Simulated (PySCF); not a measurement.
Gas-phase reaction: 4 AlCl₃.H₂O → 2 AlCl₂OH + O₂ + 2 AlH₃ + 4 Cl₂

Method: PySCF energies (xtb for GFN2) plus ideal-gas RRHO corrections (1 bar). † marks an energy on the PBE0/def2-TZVP geometry and frequencies; other levels use their own. Open shells (unrestricted): O₂ (multiplicity 3); the rest are closed-shell singlets. GFN2 has no spin-polarisation term. B3LYP is the form with VWN-RPA correlation. Adducts (AlCl₃.H₂O) have no counterpoise correction, and HF, PBE, BLYP, B3LYP and PBE0 lack dispersion. AlCl₃.H₂O, AlCl₂OH, AlH₃: computed as isolated molecules; such fragments, hydroxides, amides, oligomers or adducts are transient or little studied in the gas. The harmonic model lacks anharmonicity and excited electronic states, which grow with temperature; levels with a mode under 35 cm⁻¹ are left out. Soft modes under 120 cm⁻¹ make the harmonic entropy rough for AlCl₃.H₂O. Warning, point group unlike the PBE0 one: AlCl₂OH (GFN2-xTB).

```
level              ΔE electronic, kJ  ΔH°(298 K), kJ  ΔS°(298 K), J/K  ΔG°(800 K), kJ
-----------------  -----------------  --------------  ---------------  --------------
B3LYP/def2-TZVP†                2474            2373              648            1866
GFN2-xTB                        2169            2086              553            1659
PBE/def2-TZVP†                  2461            2359              648            1852
PBE0/def2-QZVP†                 2592            2490              648            1983
PBE0/def2-SVP†                  2749            2648              648            2141
r2SCAN/def2-TZVP†               2640            2539              648            2032
```
ΔH° is lowest at GFN2-xTB and highest at PBE0/def2-SVP†. No reference value is set beside these.
